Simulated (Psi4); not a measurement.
# wB97X-V/def2-SVP run of AlSiNH8 (SMILES [AlH3-][NH2+][SiH3])

Aim: the energy change on altering one bond length of AlSiNH8 at wB97X-V/def2-SVP, from 2 runs. 

Program for the calculation: Psi4 1.11.

1 further run of the same task is left out (set aside as unsound or not needed).

## (1) The molecule

The species is AlSiNH8 (11 atoms), meant as a singlet with charge 0. As SMILES, `[AlH3-][NH2+][SiH3]`. The coordinates come from a PBE0-D4/def2-TZVP relaxation.

Bond lengths: Al1–N2 2.069 Å, N2–Si3 1.792 Å, Al1–H4 1.609 Å, Al1–H5 1.602 Å, Al1–H6 1.601 Å, N2–H7 1.016 Å, N2–H8 1.016 Å, Si3–H9 1.487 Å, Si3–H10 1.476 Å, Si3–H11 1.475 Å. Some angles: Al1–N2–Si3 109.4°, Al1–N2–H7 107.3°, Al1–N2–H8 107.7°, Si3–N2–H7 112.7°, Si3–N2–H8 112.4°, N2–Al1–H4 97.1°, N2–Al1–H5 100.0°, N2–Al1–H6 101.1°, N2–Si3–H9 108.4°, N2–Si3–H10 107.2°.

## (2) A single-point energy at wB97X-V/def2-SVP

run.py reads:

```python
import psi4

psi4.set_memory('1600 MB')
psi4.set_num_threads(1)
psi4.core.set_output_file('output.dat', False)

mol = psi4.geometry("""
0 1
Al    -0.900100     1.211100    -0.740800
N     -0.028300     0.143500     0.802700
Si     0.876200    -1.248700     0.128600
H     -0.721100     0.091900    -1.882400
H      0.093800     2.465300    -0.806700
H     -2.377200     1.435300    -0.165100
H      0.566700     0.786500     1.316700
H     -0.768500    -0.144800     1.435900
H      1.651500    -1.882900     1.228300
H      1.794800    -0.716800    -0.896700
H     -0.122500    -2.197400    -0.400100
symmetry c1
no_reorient
no_com
""")

psi4.set_options({
    'puream': True,
    'e_convergence': 1e-09,
    'd_convergence': 1e-08,
    'scf_type': 'pk',
    'dft_radial_points': 99,
    'dft_spherical_points': 590,
})

e_tot, wfn = psi4.energy('wb97x-v/def2-SVP', return_wfn=True)
print('E =', round(e_tot, 9))
```

Run with:

```
$ python run.py
```

output.dat:

```text
[...]
  Running in c1 symmetry.
[...]
  Nuclear repulsion =  154.212906456631003
[...]
  Multiplicity = 1
[...]
  Nalpha       = 21
  Nbeta        = 21
[...]
    Number of basis functions: 90
[...]
   @RKS iter   1:  -591.08358230174235   -6.61951e-01   5.00359e-03 DIIS/ADIIS
[...]
   @RKS iter  10:  -591.18285196447755   -1.76215e-11   5.14009e-09 DIIS
[...]
    Orbital Energies [Eh]
    ---------------------
    Doubly Occupied:
       1A    -66.176020     2A    -56.006911     3A    -14.479683
       4A     -5.436837     5A     -4.197919     6A     -3.792027
       7A     -3.789305     8A     -3.788989     9A     -2.748261
      10A     -2.742844    11A     -2.742568    12A     -1.046364
      13A     -0.704917    14A     -0.663960    15A     -0.582447
      16A     -0.540271    17A     -0.480255    18A     -0.471757
      19A     -0.433543    20A     -0.364801    21A     -0.363063
[...]
  @RKS Final Energy:  -591.18285196447755
   => Energetics <=
    Nuclear Repulsion Energy =            154.2129064566310035
    One-Electron Energy =               -1123.4305365469608660
    Two-Electron Energy =                 413.8624182810546017
    DFT Exchange-Correlation Energy =     -35.9986278001554183
    Empirical Dispersion Energy =           0.0000000000000000
    VV10 Nonlocal Energy =                  0.1709876449531026
    Total Energy =                       -591.1828519644775497
[...]
 Multipole Moments:
 ------------------------------------------------------------------------------------
     Multipole            Electronic (a.u.)      Nuclear  (a.u.)        Total (a.u.)
 ------------------------------------------------------------------------------------
 L = 1.  Multiply by 2.5417464519 to convert [e a0] to [Debye]
 Dipole X            :         -0.0822279            0.9163282            0.8341003
 Dipole Y            :          0.6495340           -1.6930056           -1.0434716
 Dipole Z            :          5.9611152           -4.4998158            1.4612994
 Magnitude           :                                                    1.9798869
[...]
```

On the terminal:

```text
E = -591.182851964
```

Wall time 6.2 min (1 thread of Intel Xeon Platinum 8259CL at 2.50GHz (Skylake/Cascade Lake), shared host); peak memory 0.9 GiB.

## (3) The distorted shape

job.dat reads:

```
memory 1.6 GB

molecule {
  0 1
  Al
  N 1 2.069347
  Si 2 1.791857 1 109.44485
  H 1 1.608695 2 97.09456 3 14.7761
  H 1 1.601623 4 116.52291 2 104.9065
  H 1 2.882 5 118.53128 4 -148.26002
  H 2 1.015712 3 112.73896 4 -128.08098
  H 2 1.015852 7 106.92211 3 124.07142
  H 3 1.487494 2 108.43536 7 52.57083
  H 3 1.475799 9 110.05126 2 116.95472
  H 3 1.475451 10 113.83553 9 -124.131
  units angstrom
  symmetry c1
}

set puream true
set e_convergence 1e-09
set d_convergence 1e-08
set scf_type pk
set dft_radial_points 99
set dft_spherical_points 590

e, wfn = energy("wb97x-v/def2-SVP", return_wfn=True)
print_variables()
```

Run with:

```
$ psi4 -n 1 job.dat job.out
```

job.out:

```text
[...]
  Running in c1 symmetry.
[...]
  Nuclear repulsion =  151.366364680433179
[...]
  Multiplicity = 1
[...]
  Nalpha       = 21
  Nbeta        = 21
[...]
    Number of basis functions: 90
[...]
   @RKS iter   1:  -590.97995999667592   -7.13583e-01   4.90245e-03 DIIS/ADIIS
[...]
   @RKS iter  11:  -591.07599781504541   -3.18323e-12   3.48406e-09 DIIS
[...]
    Orbital Energies [Eh]
    ---------------------
    Doubly Occupied:
       1A    -66.190765     2A    -56.081691     3A    -14.501001
       4A     -5.451880     5A     -4.265388     6A     -3.807190
       7A     -3.804232     8A     -3.803950     9A     -2.814833
      10A     -2.812422    11A     -2.808881    12A     -1.066392
      13A     -0.721426    14A     -0.682786    15A     -0.602542
      16A     -0.556627    17A     -0.494540    18A     -0.483461
      19A     -0.452853    20A     -0.394688    21A     -0.280951
[...]
  @RKS Final Energy:  -591.07599781504541
   => Energetics <=
    Nuclear Repulsion Energy =            151.3663646804331790
    One-Electron Energy =               -1116.5310360210139606
    Two-Electron Energy =                 409.8188614196920980
    DFT Exchange-Correlation Energy =     -35.9014795919080711
    Empirical Dispersion Energy =           0.0000000000000000
    VV10 Nonlocal Energy =                  0.1712916977512257
    Total Energy =                       -591.0759978150454117
[...]
 Multipole Moments:
 ------------------------------------------------------------------------------------
     Multipole            Electronic (a.u.)      Nuclear  (a.u.)        Total (a.u.)
 ------------------------------------------------------------------------------------
 L = 1.  Multiply by 2.5417464519 to convert [e a0] to [Debye]
 Dipole X            :          1.7019203           -0.7612709            0.9406494
 Dipole Y            :         -1.2130845            0.2093995           -1.0036850
 Dipole Z            :          0.7858325            1.5856988            2.3715313
 Magnitude           :                                                    2.7415991
[...]
```

It took 6.2 min on 1 thread of Intel Xeon Platinum 8259CL at 2.50GHz (Skylake/Cascade Lake), shared host; peak memory 1.1 GiB.

## (4) Outcome

Level: wB97X-V/def2-SVP.

| quantity | value |
| --- | --- |
| first shape: total energy | -591.18285 Eh |
| first shape: dipole moment | 5.03 D |
| first shape: HOMO energy | -9.88 eV |
| first shape: LUMO energy | 1.69 eV |
| first shape: HOMO–LUMO gap | 11.57 eV |
| distorted shape: total energy | -591.07600 Eh |
| distorted shape: dipole moment | 6.97 D |
| distorted shape: HOMO energy | -7.65 eV |
| distorted shape: LUMO energy | 0.82 eV |
| distorted shape: HOMO–LUMO gap | 8.47 eV |
| energy change with the Al1–H6 bond stretched from 1.601 to 2.882 Å | 2.908 eV |

In words: With the Al1–H6 bond stretched from 1.601 to 2.882 Å the energy rises by 2.91 eV (281 kJ/mol). The first shape isn't relaxed at this level, so the change isn't measured from a minimum.
